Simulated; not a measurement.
Relaxation of C₃H₅NO₂ (11 atoms, charge 0, multiplicity 1), to a largest force component of 0.02 eV/Å in at most 50 steps.

Method: RKS B3LYP-D4/def2-SVP.

```xyz
11
Properties=species:S:1:pos:R:3:forces:R:3
C -0.079 -1.017 1.235 -1.73 0.40 1.23
N 0.892 -0.295 0.436 -2.40 -0.58 2.27
C 0.446 0.438 -0.545 5.02 0.36 -1.42
O 1.454 1.088 -1.282 -3.94 -0.30 -1.23
C -0.928 0.692 -1.022 -1.40 0.39 3.82
O -1.822 1.028 -0.234 0.92 -0.33 -1.48
H 1.709 -0.677 0.954 0.56 1.98 -1.42
H -0.796 -1.507 0.588 -0.64 -0.02 -0.55
H -0.663 -0.249 1.905 1.35 -1.59 -0.46
H 2.255 0.881 -0.873 2.38 -0.46 1.03
H -1.078 0.584 -2.070 -0.11 0.16 -1.78
```

**Question.** Where does it end, and by what steps?

**Answer.** The forces met the threshold. After 17 steps the energy has fallen by 3.517 eV; H9 moved furthest, 1.36 Å.

| step | energy less start (eV) | largest force component (eV/Å) | accepted |
| --- | --- | --- | --- |
| 0 | 0.0000 | 5.024 | yes |
| 1 | -1.0660 | 2.665 | yes |
| 2 | -1.7260 | 1.719 | yes |
| 3 | -2.1019 | 1.643 | yes |
| 4 | -2.4078 | 1.462 | yes |
| 5 | -2.6755 | 1.600 | yes |
| 6 | -2.8967 | 1.375 | yes |
| 7 | -3.0331 | 1.484 | yes |
| 8 | -3.1552 | 1.769 | yes |
| 9 | -3.2475 | 0.484 | yes |
| 10 | -3.3415 | 0.847 | yes |
| 11 | -3.4087 | 0.947 | yes |
| 12 | -3.4615 | 0.546 | yes |
| 13 | -3.4759 | 0.405 | yes |
| 14 | -3.4976 | 0.633 | yes |
| 15 | -3.5144 | 0.143 | yes |
| 16 | -3.5165 | 0.021 | yes |
| 17 | -3.5166 | 0.011 | yes |

```xyz
11
Properties=species:S:1:pos:R:3
C -0.319 -0.806 1.397
N 0.598 -0.350 0.562
C 0.505 0.337 -0.614
O 1.714 0.561 -1.235
C -0.752 0.660 -1.189
O -1.849 0.431 -0.668
H 1.574 -0.552 0.792
H -1.363 -0.609 1.170
H 0.026 -1.369 2.263
H 1.922 1.505 -1.200
H -0.668 1.161 -2.186
```

Time of the run: 93 s on 2 threads of Arm Neoverse N1, with other jobs on the host, peak memory 0.24 GiB.
